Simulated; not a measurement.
Input file:

```yaml
crystal:
  periodic: [false, false, false]
  atoms:
    - {symbol: F, position_ang: [-0.015433, -0.009008, -1.489060]}
    - {symbol: B, position_ang: [-0.016266, -0.025151, -0.219713]}
    - {symbol: Ge, position_ang: [0.031698, 0.034159, 1.708773]}
basis:
  gaussian: {orbitals: STO-3G}
magnetization: {spin_polarized: true, initial_magnetization: 2}
correlation: {method: ccsd_t, electrons: valence}
output: {forces: true}
```

```sh
$ dft run in.yaml --threads 1 --pin off --events-out ev --progress --plain --max-ram 2393MiB
```

Problem. Roughly how long does this take on 1 thread of Arm Neoverse V1, shared host, and how much host memory?

Solution. 1.6 s wall and 0.08 GiB.

```
310 factors; integrals over basis functions are off by at most 3.8e-5 eV
mean field evaluation 1: about -59158.6671 eV, gradient 1.3e1 eV
mean field evaluation 2: about -59158.6985 eV, gradient 1.3e1 eV
mean field evaluation 4: about -59159.9672 eV, gradient 1.4e0 eV
mean field evaluation 8: about -59160.0060 eV, gradient 1.2e-2 eV
mean field evaluation 16: about -59159.9644 eV, gradient 5.3e-1 eV
mean field evaluation 32: about -59156.8553 eV, gradient 2.7e0 eV
mean field evaluation 64: about -59156.8489 eV, gradient 4.8e-3 eV
mean field -59160.00603633 eV, -2174.0901217429 hartree, gradient 2.6e-6 eV, S^2 2.005909; 3 other end points of the search recorded, 0 dependent functions left out
determinant -59160.00603633 eV, -2174.0901217429 hartree, with singles and doubles -59162.84226749 eV, -2174.1943513155 hartree
determinant -59156.86299294 eV, -2173.9746170288 hartree, with singles and doubles -59159.09624828 eV, -2174.0566876488 hartree
11 core orbitals not correlated: weight in the atoms' cores, before any rotation towards them, 1.000 or more for the frozen orbitals, at most 0.000 for the correlated occupied ones
reference -59160.00603633 eV, -2174.0901217429 hartree; 13, 11 occupied and 4, 6 virtual orbitals, 310 factors
second order -2.38720190 eV of doubles, -0.00000000 eV of singles
cycle   1  -2.83608789 eV  change    1.4e-4 eV  update   1.0e-3
cycle   2  -2.83610847 eV  change   -2.1e-5 eV  update   7.2e-4
cycle   3  -2.83607698 eV  change    3.1e-5 eV  update   4.7e-4
cycle   4  -2.83610046 eV  change   -2.3e-5 eV  update   1.8e-4
cycle   5  -2.83631376 eV  change   -2.1e-4 eV  update   1.3e-4
cycle   6  -2.83635135 eV  change   -3.8e-5 eV  update   7.3e-5
cycle   7  -2.83628144 eV  change    7.0e-5 eV  update   3.4e-5
cycle   8  -2.83625954 eV  change    2.2e-5 eV  update   1.4e-5
cycle   9  -2.83625582 eV  change    3.7e-6 eV  update   5.5e-6
cycle  10  -2.83625712 eV  change   -1.3e-6 eV  update   3.4e-6
cycle  11  -2.83625964 eV  change   -2.5e-6 eV  update   1.8e-6
cycle  12  -2.83625953 eV  change    1.1e-7 eV  update   6.0e-7
perturbative correction -0.20994885 eV, -0.0077154778 hartree
the calculation of the forces begins
Total energy: -59163.05224471 eV, -2174.2020678360 hartree
Atom 0 at    -0.015433    -0.009008    -1.489060 Å, force    -0.006652     0.002548    -1.196254 eV/Å
Atom 1 at    -0.016266    -0.025151    -0.219713 Å, force     0.085521     0.097261     4.170473 eV/Å
Atom 2 at     0.031698     0.034159     1.708773 Å, force    -0.078868    -0.099808    -2.974218 eV/Å
Dipole moment:    -0.011378    -0.014076    -0.456939 e Å
```

Forces (eV/Å):
```
F   -0.007  0.003 -1.196
B    0.086  0.097  4.170
Ge  -0.079 -0.100 -2.974
```
